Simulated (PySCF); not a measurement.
## Substituent effects on chemical shifts

Parent skeleton `[BH3-:1][NH3+:2]`; one hydrogen on atom 2 is replaced by X. Hydrogens on one atom are averaged.

How the numbers were obtained: geometry: PBE0-D3(BJ)/def2-SVP, shielding tensors at PBE0/pcSseg-1 (GIAO), in PySCF 2.14 (fast rotation and ring inversion assumed for equivalent nuclei, non-relativistic Hamiltonian, isolated molecule, one conformer).

Referencing at the same level of theory: 11B vs BF3·OEt2; 15N against NH3; 1H vs TMS.

Parent (X = H): B1 -24.2, N2 40.3, H(B1) 2.22 ppm. Effects are Δδ = δ(X) − δ(H), positive for deshielding.

**Question.** Give Δδ (ppm) for X = allyl, cPr, iPr, Ph.

**Answer.** 
```csv
X,SMILES,B1,N2,H(B1)
allyl,[BH3-][NH2+]CC=C,+1.9,+13.1,-0.08
cPr,[BH3-][NH2+]C1CC1,+1.2,+31.5,-0.12
iPr,[BH3-][NH2+]C(C)C,+0.6,+39.4,-0.17
Ph,[BH3-][NH2+]c1ccccc1,+7.7,+42.9,+0.14
```

**Question.** Which position responds most, and to which substituents?

**Answer.** N2: from +13.1 ppm with allyl to +42.9 ppm with Ph.

Experimental scales use liquid or dissolved standards, which lie at an offset from isolated NH3 (liquid NH3: subtract about 20 ppm).

Time and hardware: 5 timed runs behind this (PBE0/pcSseg-1 NMR shielding; inputs of 8 to 18 atoms) needed 2.7 to 27 s of wall time each (median 14 s), on one thread of Arm Neoverse N1 or Arm Neoverse V2. The hosts were shared, so the times are rough.
